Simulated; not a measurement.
Input file:

```yaml
crystal:
  periodic: [false, false, false]
  atoms:
    - {symbol: Ta, position_ang: [0.000000, 0.000000, 0.000000]}
    - {symbol: N, position_ang: [0.000000, 0.000000, 1.646000]}
basis:
  gaussian: {orbitals: def2-SVP}
total_charge: 1
magnetization: {spin_polarized: false, initial_magnetization: 1}
correlation: {method: CCSDT(Q), electrons: outside_noble_gas}
scf: {lower_state_search: off}
```

```sh
$ dft run in.yaml --threads 1 --pin off --events-out ev --progress --plain --max-ram 2393MiB
```

Task: One thing in this input was set wrong on purpose, beside settings that are merely unusual. What is the gravest fault, and what does the program do?

Result: A method name that the input doesn't accept. How the run ends: refused.
```
Error: YAML parse error: error: line 10 column 23: unknown variant `CCSDT(Q)`, expected one of mp2, rpa, ccsd, ccsd_t, bccd, bccd_t, ccsdt, ccsdt_q, ccsdt_q_b, ccsdtq, fci, sc_nevpt2, fic_nevpt4_sd, fic_mrcisd_q, fic_mrcisd_q_relaxed
  --> <input>:10:23
   |
 8 | total_charge: 1
 9 | magnetization: {spin_polarized: false, initial_magnetization: 1}
10 | correlation: {method: CCSDT(Q), electrons: outside_noble_gas}
   |                       ^ unknown variant `CCSDT(Q)`, expected one of mp2, rpa, ccsd, ccsd_t, bccd, bccd_t, ccsdt, ccsdt_q, ccsdt_q_b, ccsdtq, fci, sc_nevpt2, fic_nevpt4_sd, fic_mrcisd_q, fic_mrcisd_q_relaxed
11 | scf: {lower_state_search: off}
   |
```

The CCSD(T)/def2-SVP run behind this (2 atoms in its input) lasted 0.03 s of wall time on one thread of Arm Neoverse V1. The host was shared with other jobs. The program was a development build.
